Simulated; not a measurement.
# SiF+ (quintet): trial inputs and their diagnosis

2 inputs are run for SiF+ (quintet) as typed; the log has to tell whether the result can be used and what must change.

Method: the settings change from run to run; program: unnamed code, Gaussian basis.

13 further runs of the same task are left out: 4 for a known fault of the program, 4 that didn't finish, 5 set aside as unsound or not needed.

## (1) The geometry

The geometry is a PBE0/def2-TZVP stationary point (not a proven minimum) of the parent state, kept for this charge and spin.

2 atoms, charge 1, spin multiplicity 5.

Atoms are counted from 1 here; the program's logs count them from 0.

Bond lengths: Si1–F2 1.555 Å.

## (2) Try 1

The input, in.yaml:

```yaml
crystal:
  periodic: [false, false, false]
  atoms:
    - {symbol: Si, position_ang: [0.000000, 0.000000, 0.000000]}
    - {symbol: F, position_ang: [0.000000, 0.000000, 1.554800]}
basis:
  gaussian: {orbitals: "6-31G*", point_charges: [{charge: -0.50, position_ang: [2.845, -0.284, 0.248]}]}
total_charge: 1
correlation: {method: sc_nevpt2, electrons: valence, active_space: {window: {electrons: 6, orbitals: 6}}}
scf: {omitted_lower_state_checks: [cluster_reference]}
magnetization: {spin_polarized: true, initial_magnetization: 4}
```

On the command line:

```console
> dft run in.yaml --threads 1 --pin off --events-out ev --progress --plain --max-ram 2393MiB
```

Log:

```text
Error: invalid value for `correlation.active_space`: it starts from restricted Hartree–Fock orbitals; set hamiltonian.xc: hf without magnetization.spin_polarized
```

Run time: 0.03 s. Hardware: 1 thread of Intel Xeon at 2.50GHz, shared host.

What is wrong: The run was refused. An active space is asked on unrestricted orbitals. Cure: drop spin_polarized: true.

## (3) Try 2

The input, in.yaml:

```yaml
crystal:
  periodic: [false, false, false]
  atoms:
    - {symbol: Si, position_ang: [0.000000, 0.000000, 0.000000]}
    - {symbol: F, position_ang: [0.000000, 0.000000, 1.554800]}
basis:
  gaussian: {orbitals: def2-SVP}
total_charge: 1
magnetization: {spin_polarized: false, initial_magnetization: 4}
hamiltonian: {xc: {name: PBE}}
correlation: {method: bccd, electrons: valence}
accuracy: high
scf: {max_iter: 3}
```

The command is unchanged.

Log:

```text
Error: invalid value for `basis.gaussian`: such a run doesn't read scf.max_iter; remove what it names
```

It took 0.03 s on 1 thread of Intel Xeon at 2.50GHz, shared host.

What is wrong: The run was refused. The input holds a key that the program doesn't read here. 

## (4) How the runs ended

| try | level | ended | cause | time |
| --- | --- | --- | --- | --- |
| 1 | NEVPT2(6,6)/6-31G* | refused | an active space is asked on unrestricted orbitals | 0.03 s |
| 2 | BCCD/def2-SVP | refused | the input holds a key that the program doesn't read here | 0.03 s |

2 refused.
